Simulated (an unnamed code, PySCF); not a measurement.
Noncovalent pair: HF (SMILES F) (first 2 atoms) with HF (SMILES F); geometry from B3LYP-D3(BJ)/def2-TZVP, rigid monomers moved along the line of their centres of mass till F1···H4 is 1.62 Å.
(charge 0, multiplicity 1):
```xyz
4

F     -0.0019    -0.0457     0.2412
H     -0.5306    -0.7020    -0.1468
F     -0.1350    -0.3196     2.7580
H      0.0102    -0.0978     1.8647
```

Monomers are frozen at their geometry in the pair; levels with a basis set take the counterpoise correction. Rows marked so take none.

Correlated levels freeze the cores. CBS: X⁻³ extrapolation of the correlation energy, Hartree–Fock from the larger set. Rows in STO-3G carry no dispersion term and start afresh at each structure.

Codes used: unnamed code; PySCF for STO-3G rows. Values without a source in brackets are computed.

Task: What interaction energy does HF/aug-cc-pVTZ give?

Result: -2.7 kcal/mol

Task: What is the computed interaction energy (HF/STO-3G (no counterpoise))?

Result: -5.6 kcal/mol

Task: Predict the interaction energy from CCSD(T)/CBS(aug-cc-pVTZ, aug-cc-pVQZ).

Result: -4.0 kcal/mol
